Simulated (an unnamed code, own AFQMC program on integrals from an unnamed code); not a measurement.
Atomization energy of C₃H₁₀GaN, singlet

```yaml
atoms:
  - { symbol: C, position_ang: [1.1463, -0.4262, 1.8442] }
  - { symbol: C, position_ang: [1.3218, 0.2450, 0.4838] }
  - { symbol: Ga, position_ang: [-0.2917, 0.2655, -0.6630] }
  - { symbol: C, position_ang: [-1.7570, -1.0507, -0.6087] }
  - { symbol: N, position_ang: [-0.4320, 1.6146, -1.8791] }
  - { symbol: H, position_ang: [2.0838, -0.4439, 2.4256] }
  - { symbol: H, position_ang: [0.8096, -1.4711, 1.7461] }
  - { symbol: H, position_ang: [0.3957, 0.0906, 2.4643] }
  - { symbol: H, position_ang: [2.1138, -0.2681, -0.0918] }
  - { symbol: H, position_ang: [1.6772, 1.2830, 0.6025] }
  - { symbol: H, position_ang: [-2.2357, -1.0549, 0.3837] }
  - { symbol: H, position_ang: [-1.3745, -2.0686, -0.7861] }
  - { symbol: H, position_ang: [-2.5302, -0.8377, -1.3617] }
  - { symbol: H, position_ang: [0.2485, 2.3556, -1.9958] }
  - { symbol: H, position_ang: [-1.1974, 1.7163, -2.5347] }
```

Atoms in their ground-state spins without spin–orbit coupling (mostly on UHF) minus the molecule (RHF), without zero-point energy. The geometry is a stationary point, not shown to be a minimum.

Basis def2-SVP. Noble-gas cores (and the filled d shells of Ga–Kr and In–Xe) are frozen. Integrals, coupled cluster, full CI and functionals: unnamed code; the random walks run on the same integrals in our own AFQMC program. The CISD trial takes its coefficients from CCSD amplitudes. Released means that phaseless walkers are propagated on without the constraint, phases kept. Error bars are statistical, one sigma. No spin–orbit coupling. The errors of all members are added in quadrature.

No full CI on the walks' own integrals is used here. The released AFQMC energy serves as the reference, which it does only where one determinant dominates, the energy is flat over the last release times and near the phaseless one (40 meV or 2 meV an electron, half that with transition metals). On small molecules, where full CI could be run and the noise was under 10 meV, such values lay within 10 meV of it in 19 cases of 20, a flattering rate, since the rule was set on those same cases; what remains of the bias isn't in the error bar. Each member takes its own surest rung, up to full CI.

The best estimate is CCSD(T) at the basis-set limit (CBS: def2-TZVPP and def2-QZVPP, with their diffuse functions for anions and beside diffuse sets, MP2 extrapolated, CCSD(T) minus MP2 from TZVPP) plus the step from CCSD(T) to AFQMC with the constraint released in def2-SVP. Rows without CBS are in def2-SVP, the functionals in def2-TZVP; B2PLYP and the wave-function rows carry a basis error of their own. Core correlation and relativity beyond core potentials are missing, and ± holds the sampling alone.

Cautions: inner d shell frozen; no relativity below Rb; no spin-orbit coupling; C₃H₁₀GaN (singlet): the released value is read at 0.90 1/Eh with a noise of 18 meV, more than in the cases checked (meV from the phaseless value at times in 1/Eh: -11 ± 17 at 0.21, 8 ± 13 at 0.42, 14 ± 18 at 0.63, 9 ± 18 at 0.90).

Best estimate: 55.964 ± 0.018 eV.

```csv
level,atomization energy (eV),error against the best estimate (eV)
HF,41.661,-14.303 ± 0.018
MP2,53.351,-2.613 ± 0.018
CCSD,52.713,-3.251 ± 0.018
CCSD(T),53.170,-2.794 ± 0.018
ph-AFQMC/CISD,53.231 ± 0.012,-2.734 ± 0.022
released AFQMC,53.212 ± 0.018,-2.752
HF/CBS,41.270,-14.694 ± 0.018
MP2/CBS,56.299,0.334 ± 0.018
CCSD(T)/CBS,55.922,-0.042 ± 0.018
PBE,56.336,0.372 ± 0.018
r2SCAN,55.791,-0.174 ± 0.018
PBE0,55.706,-0.258 ± 0.018
B3LYP,55.360,-0.604 ± 0.018
wB97M-V,55.879,-0.085 ± 0.018
B2PLYP,54.977,-0.988 ± 0.018
```

Correlation beyond CCSD(T) adds 0.042 ± 0.018 eV. Going to the basis-set limit adds 2.752 eV at CCSD(T). The perturbative (T) step is worth +0.457 eV.

Best estimates are given only where the step beyond CCSD(T) is under 0.3 eV and no member's determinant is very poor (T1 over 0.05, or 0.07 for open shells, ⟨S²⟩ too high by 0.3, two states mixed), so the hardest cases are missing from such tables.

The functionals ran in a triple-zeta set and keep a basis error of their own, a few kJ/mol for each bond in atomization energies and more for double hybrids, so close places among them and the extrapolated levels can swap.

Each member of a difference takes its own highest rung, so a best estimate needn't equal the limit plus the step of one row. Released energies are given only where the last usable release times agree within the noise; a slower fall can still hide under it.

Timing (inputs of 15 atoms), on AMD EPYC 7R13 (Zen 3), for example: CCSD(T)/def2-SVP in the unnamed code, 2 s on one NVIDIA H100 GPU, with one thread; PBE/def2-SVP in the unnamed code, 6 s on one thread; PBE0/def2-SVP in the unnamed code, 8 s on one thread; B2PLYP/def2-SVP in the unnamed code, 10 s on one thread; wB97M-V/def2-SVP in the unnamed code, 28 s on one thread. This isn't a like-for-like benchmark. The hosts and some GPUs were shared with other jobs. The unnamed code was a development build.
